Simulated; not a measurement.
The input, for the program:

```yaml
crystal:
  periodic: [false, false, false]
  atoms:
    - {symbol: Al, position_ang: [0.300000, 0.278039, -1.505532]}
    - {symbol: Al, position_ang: [0.000000, -0.021961, -1.555532]}
    - {symbol: H, position_ang: [0.000000, -0.783174, 3.050261]}
    - {symbol: H, position_ang: [0.000000, -1.446493, 0.062318]}
basis:
  gaussian: {orbitals: 6-31G}
magnetization: {spin_polarized: false}
correlation: {method: bccd, electrons: all}
```

```sh
$ dft run in.yaml --threads 1 --pin off --events-out ev --progress --plain --max-ram 2393MiB
```

One thing in this input was set wrong on purpose, beside settings that are merely unusual. What is the gravest fault, and what does the program do?

Atoms on top of each other. How the run ends: converged.
```
360 factors; integrals over basis functions are off by at most 2.2e-4 eV
mean field evaluation 1: about -12324.1074 eV, gradient 7.8e1 eV
mean field evaluation 2: about -12324.7403 eV, gradient 7.8e1 eV
mean field evaluation 4: about -12333.8377 eV, gradient 1.9e1 eV
mean field evaluation 8: about -12337.5348 eV, gradient 1.9e-1 eV
mean field evaluation 16: about -12324.1072 eV, gradient 7.8e1 eV
mean field evaluation 32: about -12335.8721 eV, gradient 2.4e-1 eV
mean field evaluation 64: about -12333.4293 eV, gradient 1.4e0 eV
a density is far from that of the atoms, so the factors are made again for it
404 factors; integrals over basis functions are off by at most 3.0e-5 eV
mean field evaluation 96: about -12332.3766 eV, gradient 1.6e1 eV
mean field evaluation 128: about -12331.8764 eV, gradient 8.8e-3 eV
mean field -12337.51923125 eV, -453.3954690777 hartree, gradient 4.5e-6 eV, S^2 0.000000; 2 other end points of the search recorded, 0 dependent functions left out; unrestricted orbitals would lower it
mean field evaluation 160: about -12342.1376 eV, gradient 3.7e-4 eV
determinant -12337.51923125 eV, -453.3954690777 hartree, with singles and doubles -12343.40907922 eV, -453.6119169982 hartree
determinant -12335.86994013 eV, -453.3348587470 hartree, with singles and doubles -12342.76449804 eV, -453.5882290766 hartree
mean field evaluation 192: about -12336.5716 eV, gradient 3.9e0 eV
unrestricted determinant -12342.13762374 eV, -453.5651918713 hartree, S^2 1.0011
reference -12337.51923125 eV, -453.3954690777 hartree; 14, 14 occupied and 16, 16 virtual orbitals, 404 factors
second order -4.40810406 eV of doubles, -0.00000000 eV of singles
cycle   1  -3.76012845 eV  change    -1.3e0 eV  update   1.6e-1
cycle   2  -4.59893940 eV  change   -8.4e-1 eV  update   1.4e-1
cycle   3  -5.21069846 eV  change   -6.1e-1 eV  update   1.1e-1
cycle   4  -5.65969368 eV  change   -4.5e-1 eV  update   8.6e-2
cycle   5  -5.98293030 eV  change   -3.2e-1 eV  update   6.4e-2
cycle   6  -6.78725311 eV  change   -8.0e-1 eV  update   4.6e-2
cycle   7  -6.59162386 eV  change    2.0e-1 eV  update   7.1e-3
cycle   8  -6.62299834 eV  change   -3.1e-2 eV  update   7.1e-3
cycle   9  -6.66387848 eV  change   -4.1e-2 eV  update   4.6e-3
cycle  10  -6.69143669 eV  change   -2.8e-2 eV  update   1.8e-3
cycle  11  -6.68775754 eV  change    3.7e-3 eV  update   4.2e-4
cycle  12  -6.68555622 eV  change    2.2e-3 eV  update   1.3e-4
cycle  13  -6.68610174 eV  change   -5.5e-4 eV  update   9.8e-5
cycle  14  -6.68647222 eV  change   -3.7e-4 eV  update   4.3e-5
cycle  15  -6.68656471 eV  change   -9.2e-5 eV  update   1.3e-5
cycle  16  -6.68658152 eV  change   -1.7e-5 eV  update   5.6e-6
cycle  17  -6.68658049 eV  change    1.0e-6 eV  update   1.9e-6
WARN: these amplitudes may be one of several solutions (largest doubles amplitude 0.83, level shift 8.63 eV)
Total energy: -12344.20581174 eV, -453.6411963784 hartree
```

The BCCD/6-31G run behind this (4 atoms in its input) took 2 s of wall time on one thread of Arm Neoverse V1. The host was shared with other jobs. The program was a development build.
